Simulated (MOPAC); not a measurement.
**[SiPH6]+ (SMILES [SiH3][PH3+]), step by step**

We compute a geometry optimisation (singlet [SiPH6]+, PM6-D3H4X), then vibrational wavenumbers (singlet [SiPH6]+, PM6-D3H4X), then energy and one-electron properties (singlet [SiPH6]+, PM6-D3H4X), then the energy (doublet SiPH6, PM6-D3H4X), then a structure relaxation (doublet SiPH6, PM6-D3H4X) of H6PSi. 

The calculation is run with MOPAC 23.2.5.

3 further runs of the same task are left out: 2 that didn't finish, 1 set aside as unsound or not needed.

## 1. The system as given

[SiPH6]+ has 8 atoms, charge +1, and is taken as a singlet. As SMILES, `[SiH3][PH3+]`. All atoms were displaced at random from a relaxed shape. The run starts from this shape.

Bond lengths: Si1–P2 2.309 Å, Si1–H3 1.486 Å, Si1–H4 1.502 Å, Si1–H5 1.435 Å, P2–H6 1.368 Å, P2–H7 1.434 Å, P2–H8 1.412 Å. Some angles: Si1–P2–H6 122.2°, Si1–P2–H7 116.9°, Si1–P2–H8 118.1°, P2–Si1–H3 100.3°, P2–Si1–H4 99.3°, P2–Si1–H5 99.4°, H6–P2–H7 98.3°, H6–P2–H8 100.3°, H7–P2–H8 96.3°, H3–Si1–H4 115.9°.

## 2. A geometry optimisation at PM6-D3H4X (COSMO methanol) (run 1)

File job.mop:

```
PM6-D3H4X CYCLES=300 EPS=32.6 GNORM=0.01 CHARGE=1 THREADS=1 AUX(PRECISION=6)
H6PSi optimise

Si    -0.455560     0.591794    -1.070681
P      0.316176    -0.383102     0.874919
H     -0.105897    -0.466372    -2.053721
H     -1.912290     0.707586    -0.722301
H      0.341393     1.785138    -1.068093
H      0.199910     0.228413     2.093114
H      1.714093    -0.696560     0.931948
H     -0.145099    -1.678056     1.197477
```

Command:

```bash
$ mopac job.mop
```

job.out (excerpt; [...] marks lines left out):

```text
MOPAC v23.2.5
PM6-D3H4X CALCULATION RESULTS
[...]
 *  GNORM      - EXIT WHEN GRADIENT NORM DROPS BELOW 0.010
[...]
           Empirical Formula: H6 Si P  =     8 atoms
      MOLECULAR POINT GROUP   :   C1
[...]
 CYCLE:     1 TIME:   0.016 TIME LEFT:  2.00D  GRAD.:   206.811 HEAT:  6.951051
[...]
 CYCLE:    15 TIME:   0.020 TIME LEFT:  2.00D  GRAD.:     2.534 HEAT: -14.73904
[...]
     SCF FIELD WAS ACHIEVED
[...]
          FINAL HEAT OF FORMATION =        -14.73904 KCAL/MOL =     -61.66816 KJ/MOL
          VAN DER WAALS AREA      =        105.78 SQUARE ANGSTROMS
          DIELECTRIC ENERGY       =         -2.79615 EV
          COSMO AREA              =        105.78 SQUARE ANGSTROMS
          COSMO VOLUME            =         92.43 CUBIC ANGSTROMS
          GRADIENT NORM           =          2.53360          =       0.89576 PER ATOM
          IONIZATION POTENTIAL    =         11.901480 EV
          HOMO LUMO ENERGIES (EV) =        -11.901  0.277
          NO. OF FILLED LEVELS    =          7
          MOLECULAR WEIGHT        =         65.1067         POINT GROUP:  C1
[...]
                             CARTESIAN COORDINATES
   1   Si       -0.419661979     0.526163337    -0.943929250
   2    P        0.307049557    -0.367761408     0.800733921
   3    H       -0.076456256    -0.468606794    -1.998925373
   4    H       -1.879037780     0.710667605    -0.707107935
   5    H        0.361840431     1.788858218    -1.041982236
   6    H        0.080331437     0.401156921     2.022511725
   7    H        1.747978616    -0.614654825     0.766287155
   8    H       -0.281450749    -1.675864647     1.079796872
           Empirical Formula: H6 Si P  =     8 atoms
      MOLECULAR POINT GROUP   :   C1
[...]
              NET ATOMIC CHARGES AND DIPOLE CONTRIBUTIONS
  ATOM NO.   TYPE          CHARGE      No. of ELECS.   s-Pop       p-Pop       d-Pop
    1         Si           0.368972        3.6310     1.18531     1.96016     0.48555
    2          P           0.373760        4.6262     1.30772     3.29922     0.01930
    3          H          -0.042505        1.0425     1.04250
    4          H          -0.045404        1.0454     1.04540
    5          H          -0.045965        1.0460     1.04597
    6          H           0.132700        0.8673     0.86730
    7          H           0.130456        0.8695     0.86954
    8          H           0.127986        0.8720     0.87201
 DIPOLE           X         Y         Z       TOTAL
 POINT-CHG.     1.298    -1.602     3.107     3.729
 HYBRID        -0.135     0.125    -0.202     0.273
 SUM            1.163    -1.477     2.905     3.461
[...]
 * JOB ENDED NORMALLY *
[...]
```

Wall time 0.24 s (1 thread of Arm Neoverse N1, shared host).

The path in brief:

| step | energy from the first frame kept (eV) | largest force (eV/Å) |
| --- | --- | --- |
| 0 | 0.0000 | 6.1009 |
| 1 | -0.5764 | 4.0298 |
| 2 | -0.8210 | 0.6569 |
| 3 | -0.8813 | 0.4651 |
| 4 | -0.9034 | 0.9223 |
| 5 | -0.9226 | 0.5056 |
| 6 | -0.9298 | 0.1524 |
| 7 | -0.9353 | 0.1292 |
| 8 | -0.9378 | 0.0937 |
| 9 | -0.9381 | 0.0619 |
| 10 | -0.9386 | 0.0545 |
| 11 | -0.9384 | 0.0355 |
| 12 | -0.9382 | 0.0260 |
| 13 | -0.9400 | 0.0721 |
| 14 | -0.9406 | 0.0566 |

After the run. Bond lengths: Si1–P2 2.091 Å, Si1–H3 1.490 Å, Si1–H4 1.490 Å, Si1–H5 1.488 Å, P2–H6 1.461 Å, P2–H7 1.462 Å, P2–H8 1.461 Å. Some angles: Si1–P2–H6 114.8°, Si1–P2–H7 113.3°, Si1–P2–H8 113.7°, P2–Si1–H3 103.0°, P2–Si1–H4 105.1°, P2–Si1–H5 103.6°, H6–P2–H7 105.2°, H6–P2–H8 104.4°, H7–P2–H8 104.5°, H3–Si1–H4 114.9°.

## 3. Vibrational wavenumbers at PM6-D3H4X (COSMO methanol) (run 2)

File run.mop:

```
EPS=32.6 FORCE PRECISE CHARGE=1 THERMO(100,1000,300) PM6-D3H4X AUX(PRECISION=9) THREADS=1
H6PSi, PM6-D3H4X
[SiH3][PH3+]
Si    -0.419662 1     0.526163 1    -0.943929 1
P      0.307050 1    -0.367761 1     0.800734 1
H     -0.076456 1    -0.468607 1    -1.998925 1
H     -1.879038 1     0.710668 1    -0.707108 1
H      0.361840 1     1.788858 1    -1.041982 1
H      0.080331 1     0.401157 1     2.022512 1
H      1.747979 1    -0.614655 1     0.766287 1
H     -0.281451 1    -1.675865 1     1.079797 1
```

Command:

```bash
$ mopac run.mop
```

run.out (excerpt; [...] marks lines left out):

```text
MOPAC v23.2.5
PM6-D3H4X CALCULATION RESULTS
[...]
           Empirical Formula: H6 Si P  =     8 atoms
      MOLECULAR POINT GROUP   :   C1
[...]
 DIPOLE           X         Y         Z       TOTAL
 POINT-CHG.     9.024     0.028     0.005     9.024
 HYBRID        -0.268    -0.044    -0.037     0.274
 SUM            8.757    -0.016    -0.032     8.757
          GRADIENT NORM =   2.41503
                              **** WARNING ****
[...]
           GRADIENT NORM SHOULD BE LESS THAN ABOUT 1.0 FOR THERMO
[...]
          ZERO POINT ENERGY      32.813 KCAL/MOL
[...]
 FREQUENCY           172.05         P 2 -- H 8         +22.5% (205.2%)      0.0%
[...]
 FREQUENCY           311.85         P 2 -- H 6         +38.3% (145.3%)      3.5%
[...]
 FREQUENCY          2111.60         Si1 -- H 3         +52.5% ( 72.9%)     98.9%
[...]
 FREQUENCY          2661.25         P 2 -- H 6         +84.8% ( 92.8%)     99.8%
[...]
 FREQUENCY          2689.20         P 2 -- H 8         +61.6% ( 78.8%)     98.8%
[...]
 FREQUENCY          2697.47         P 2 -- H 7         +65.6% ( 80.4%)     99.4%
[...]
           FORCE CONSTANT IN CARTESIAN COORDINATES (Millidynes/A)
    ATOM   CHEMICAL       X               Y               Z
   NUMBER   SYMBOL  FORCE CONSTANT  FORCE CONSTANT  FORCE CONSTANT
      1      Si        6.537822        4.533514        4.381541
      2       P        7.841506        5.928983        5.821056
      3       H        0.397180        2.415223        0.271963
      4       H        0.410196        0.796178        1.850322
      5       H        0.399262        0.726712        1.906696
      6       H        0.950485        3.423578        0.372931
      7       H        0.921971        1.217188        2.775032
      8       H        0.969155        1.252947        2.682875
[...]
 * JOB ENDED NORMALLY *
[...]
```

Wall time 0.92 s (1 thread of Arm Neoverse N1, shared host).

## 4. The charge distribution at PM6-D3H4X (COSMO methanol) (run 3)

File job.mop:

```
EPS=32.6 CHARGE=1 DISP PI PL 1SCF PM6-D3H4X THREADS=1 AUX(PRECISION=6)
job H6PSi

Si -0.419662 1 0.526163 1 -0.943929 1
P 0.307050 1 -0.367761 1 0.800734 1
H -0.076456 1 -0.468607 1 -1.998925 1
H -1.879038 1 0.710668 1 -0.707108 1
H 0.361840 1 1.788858 1 -1.041982 1
H 0.080331 1 0.401157 1 2.022512 1
H 1.747979 1 -0.614655 1 0.766287 1
H -0.281451 1 -1.675865 1 1.079797 1
```

Command:

```bash
$ mopac job.mop
```

job.out (excerpt; [...] marks lines left out):

```text
MOPAC v23.2.5
PM6-D3H4X CALCULATION RESULTS
[...]
           Empirical Formula: H6 Si P  =     8 atoms
      MOLECULAR POINT GROUP   :   C1
[...]
     SCF FIELD WAS ACHIEVED
[...]
                              SUM =        -14.73910 KCAL/MOL = FINAL HEAT OF FORMATION
          VAN DER WAALS AREA      =        105.78 SQUARE ANGSTROMS
          TOTAL ENERGY            =       -297.76987 EV
          ELECTRONIC ENERGY       =       -225.25463 EV
          CORE-CORE REPULSION     =        -72.51523 EV
          DIELECTRIC ENERGY       =         -2.79616 EV
          COSMO AREA              =        105.78 SQUARE ANGSTROMS
          COSMO VOLUME            =         92.43 CUBIC ANGSTROMS
          IONIZATION POTENTIAL    =         11.901504 EV
          HOMO LUMO ENERGIES (EV) =        -11.902  0.277
          NO. OF FILLED LEVELS    =          7
[...]
                             CARTESIAN COORDINATES
   1   Si       -0.419662000     0.526163000    -0.943929000
   2    P        0.307050000    -0.367761000     0.800734000
   3    H       -0.076456000    -0.468607000    -1.998925000
   4    H       -1.879038000     0.710668000    -0.707108000
   5    H        0.361840000     1.788858000    -1.041982000
   6    H        0.080331000     0.401157000     2.022512000
   7    H        1.747979000    -0.614655000     0.766287000
   8    H       -0.281451000    -1.675865000     1.079797000
           Empirical Formula: H6 Si P  =     8 atoms
      MOLECULAR POINT GROUP   :   C1
[...]
              NET ATOMIC CHARGES AND DIPOLE CONTRIBUTIONS
  ATOM NO.   TYPE          CHARGE      No. of ELECS.   s-Pop       p-Pop       d-Pop
    1         Si           0.368952        3.6310     1.18530     1.96014     0.48560
    2          P           0.373759        4.6262     1.30772     3.29922     0.01930
    3          H          -0.042518        1.0425     1.04252
    4          H          -0.045412        1.0454     1.04541
    5          H          -0.045966        1.0460     1.04597
    6          H           0.132714        0.8673     0.86729
    7          H           0.130471        0.8695     0.86953
    8          H           0.127999        0.8720     0.87200
 DIPOLE           X         Y         Z       TOTAL
 POINT-CHG.     1.298    -1.602     3.108     3.730
 HYBRID        -0.135     0.125    -0.203     0.274
 SUM            1.163    -1.477     2.905     3.460
[...]
 * JOB ENDED NORMALLY *
[...]
```

Run time: 0.08 s. Hardware: 1 thread of Arm Neoverse N1, shared host.

Atomic charges (e):

```
atom  program's own
 Si1         +0.369
  P2         +0.374
  H3         -0.043
  H4         -0.045
  H5         -0.046
  H6         +0.133
  H7         +0.130
  H8         +0.128
```

## 5. Doublet neutral SiPH6: a single-point energy at PM6-D3H4X (COSMO methanol) (run 4)

File mol.mop:

```
pm6-d3h4x 1scf disp doublet eps=32.6 uhf threads=1 aux(precision=6)


Si    -0.419662 1     0.526163 1    -0.943929 1
P      0.307050 1    -0.367761 1     0.800734 1
H     -0.076456 1    -0.468607 1    -1.998925 1
H     -1.879038 1     0.710668 1    -0.707108 1
H      0.361840 1     1.788858 1    -1.041982 1
H      0.080331 1     0.401157 1     2.022512 1
H      1.747979 1    -0.614655 1     0.766287 1
H     -0.281451 1    -1.675865 1     1.079797 1
```

Command:

```bash
$ mopac mol.mop
```

mol.out (excerpt; [...] marks lines left out):

```text
MOPAC v23.2.5
PM6-D3H4X CALCULATION RESULTS
[...]
           Empirical Formula: H6 Si P  =     8 atoms
      MOLECULAR POINT GROUP   :   C1
[...]
     SCF FIELD WAS ACHIEVED
[...]
                              SUM =        -71.27539 KCAL/MOL = FINAL HEAT OF FORMATION
          VAN DER WAALS AREA      =        105.78 SQUARE ANGSTROMS
          TOTAL ENERGY            =       -300.22151 EV
          ELECTRONIC ENERGY       =       -227.70628 EV
          CORE-CORE REPULSION     =        -72.51523 EV
          DIELECTRIC ENERGY       =         -0.98514 EV
          COSMO AREA              =        105.78 SQUARE ANGSTROMS
          COSMO VOLUME            =         92.43 CUBIC ANGSTROMS
          IONIZATION POTENTIAL    =          5.207137 EV
          ALPHA SOMO LUMO (EV)    =         -5.207  0.096
          BETA  SOMO LUMO (EV)    =        -11.694  0.282
[...]
              NET ATOMIC CHARGES AND DIPOLE CONTRIBUTIONS
  ATOM NO.   TYPE          CHARGE      No. of ELECS.   s-Pop       p-Pop       d-Pop
    1         Si          -0.541671        4.5417     1.18643     2.26102     1.09421
    2          P           0.433099        4.5669     1.29730     3.24806     0.02155
    3          H          -0.025490        1.0255     1.02549
    4          H          -0.029007        1.0290     1.02901
    5          H          -0.143852        1.1439     1.14385
    6          H           0.111948        0.8881     0.88805
    7          H           0.102684        0.8973     0.89732
    8          H           0.092289        0.9077     0.90771
 DIPOLE           X         Y         Z       TOTAL
 POINT-CHG.     2.532    -4.242     7.129     8.673
 HYBRID         0.328     1.820    -1.050     2.127
 SUM            2.861    -2.422     6.079     7.142
[...]
                    (S**2)  =    0.753577
[...]
 * JOB ENDED NORMALLY *
[...]
```

It took 0.14 s on 1 thread of Arm Neoverse N1, shared host.

## 6. Doublet neutral SiPH6: a geometry optimisation at PM6-D3H4X (COSMO methanol) (run 5)

Changes to job.mop since step 4:

```diff
@@ -1,2 +1,2 @@
-EPS=32.6 CHARGE=1 DISP PI PL 1SCF PM6-D3H4X THREADS=1 AUX(PRECISION=6)
+PM6-D3H4X EF EPS=32.6 GNORM=0.01 CYCLES=200 AUX(PRECISION=9) THREADS=1
 job H6PSi
```

Command:

```bash
$ mopac job.mop
```

job.out (excerpt; [...] marks lines left out):

```text
MOPAC v23.2.5
PM6-D3H4X CALCULATION RESULTS
[...]
 *  GNORM      - EXIT WHEN GRADIENT NORM DROPS BELOW 0.010
[...]
           Empirical Formula: H6 Si P  =     8 atoms
      MOLECULAR POINT GROUP   :   C1
[...]
 CYCLE:     1 TIME:   0.023 TIME LEFT:  2.00D  GRAD.:    25.155 HEAT: -68.20740
[...]
 CYCLE:    36 TIME:   0.008 TIME LEFT:  2.00D  GRAD.:     0.144 HEAT: -74.67584
[...]
     SCF FIELD WAS ACHIEVED
[...]
          FINAL HEAT OF FORMATION =        -74.67584 KCAL/MOL =    -312.44373 KJ/MOL
          VAN DER WAALS AREA      =        106.39 SQUARE ANGSTROMS
          DIELECTRIC ENERGY       =         -0.88577 EV
          COSMO AREA              =        106.39 SQUARE ANGSTROMS
          COSMO VOLUME            =         93.02 CUBIC ANGSTROMS
          GRADIENT NORM           =          0.14448          =       0.05108 PER ATOM
          IONIZATION POTENTIAL    =          5.813397 EV
          ALPHA SOMO LUMO (EV)    =         -5.813  0.604
          BETA  SOMO LUMO (EV)    =        -11.837  0.410
          NO. OF ALPHA ELECTRONS  =          8
          NO. OF BETA  ELECTRONS  =          7
          MOLECULAR WEIGHT        =         65.1067         POINT GROUP:  C3v
[...]
              NET ATOMIC CHARGES AND DIPOLE CONTRIBUTIONS
  ATOM NO.   TYPE          CHARGE      No. of ELECS.   s-Pop       p-Pop       d-Pop
    1         Si          -0.563923        4.5639     1.30520     2.51725     0.74147
    2          P           0.306361        4.6936     1.34059     3.33065     0.02239
    3          H          -0.024137        1.0241     1.02414
    4          H          -0.022148        1.0221     1.02215
    5          H          -0.020927        1.0209     1.02093
    6          H           0.108686        0.8913     0.89131
    7          H           0.108423        0.8916     0.89158
    8          H           0.107665        0.8923     0.89234
 DIPOLE           X         Y         Z       TOTAL
 POINT-CHG.     2.549    -3.149     6.199     7.405
 HYBRID         0.580    -0.733     1.367     1.656
 SUM            3.129    -3.882     7.566     9.061
[...]
                    (S**2)  =    0.751815
[...]
 * JOB ENDED NORMALLY *
[...]
```

It took 0.38 s on 1 thread of Arm Neoverse N1, shared host.

Steps, from the record of the run:

| step | energy from the first frame kept (eV) | largest force (eV/Å) |
| --- | --- | --- |
| 0 | 0.0000 | 0.8633 |
| 2 | -0.1240 | 1.1656 |
| 4 | -0.2287 | 0.7181 |
| 6 | -0.2698 | 0.2911 |
| 8 | -0.2752 | 0.0550 |
| 10 | -0.2768 | 0.0960 |
| 12 | -0.2791 | 0.0910 |
| 14 | -0.2797 | 0.0529 |
| 16 | -0.2806 | 0.0162 |
| 18 | -0.2808 | 0.0161 |
| 20 | -0.2805 | 0.0133 |
| 22 | -0.2805 | 0.0069 |
| 24 | -0.2805 | 0.0045 |
| 26 | -0.2806 | 0.0065 |
| 28 | -0.2806 | 0.0032 |
| 30 | -0.2803 | 0.0028 |
| 32 | -0.2804 | 0.0033 |
| 34 | -0.2805 | 0.0039 |
| 35 | -0.2805 | 0.0034 |

After the run. Bond lengths: Si1–P2 2.115 Å, Si1–H3 1.509 Å, Si1–H4 1.509 Å, Si1–H5 1.509 Å, P2–H6 1.461 Å, P2–H7 1.461 Å, P2–H8 1.461 Å. Some angles: Si1–P2–H6 115.6°, Si1–P2–H7 115.4°, Si1–P2–H8 115.5°, P2–Si1–H3 91.5°, P2–Si1–H4 91.7°, P2–Si1–H5 91.7°, H6–P2–H7 102.9°, H6–P2–H8 102.8°, H7–P2–H8 102.8°, H3–Si1–H4 120.1°.

## 7. Summary of results

| quantity | value |
| --- | --- |
| run 1, PM6-D3H4X: HOMO energy | -11.90 eV |
| run 1, PM6-D3H4X: LUMO energy | 0.28 eV |
| run 1, PM6-D3H4X: HOMO–LUMO gap | 12.18 eV |
| run 1, PM6-D3H4X: heat of formation | -14.7 kcal/mol |
| run 2, PM6-D3H4X: lowest harmonic wavenumber | 172 cm⁻¹ |
| run 2, PM6-D3H4X: highest harmonic wavenumber | 2697 cm⁻¹ |
| run 2, PM6-D3H4X: zero-point energy | 137.3 kJ/mol |
| run 3, PM6-D3H4X: total energy | -10.94284 Eh |
| run 3, PM6-D3H4X: dispersion energy | -1.04 kJ/mol |
| doublet neutral SiPH6, run 4: total energy | -11.03294 Eh |
| doublet neutral SiPH6, run 4: dipole moment | 7.14 D |
| doublet neutral SiPH6, run 4: HOMO energy (over α and β) | -5.21 eV |
| doublet neutral SiPH6, run 4: LUMO energy (over α and β) | 0.10 eV |
| doublet neutral SiPH6, run 4: dispersion energy | -1.04 kJ/mol |
| doublet neutral SiPH6, run 4: heat of formation | -71.3 kcal/mol |
| doublet neutral SiPH6, run 4: ⟨S²⟩ | 0.754 |
| doublet neutral SiPH6, run 5: dipole moment | 9.06 D |
| doublet neutral SiPH6, run 5: HOMO energy (over α and β) | -5.81 eV |
| doublet neutral SiPH6, run 5: LUMO energy (over α and β) | 0.41 eV |
| doublet neutral SiPH6, run 5: heat of formation | -74.7 kcal/mol |
| doublet neutral SiPH6, run 5: ⟨S²⟩ | 0.752 |
| vertical electron affinity (to the doublet neutral) | 2.453 eV |

What this shows: At fixed nuclei the extra electron is bound by 2.45 eV (57 kcal/mol). The optimisation (run 1, PM6-D3H4X) stopped short of its gradient threshold. The optimisation (run 1, PM6-D3H4X) took 14 steps and changed the energy by -0.941 eV. All 18 modes (run 2, PM6-D3H4X) are real. The vibrations (run 2, PM6-D3H4X) are taken at a shape not relaxed at this level, so they aren't the harmonic values of a minimum.
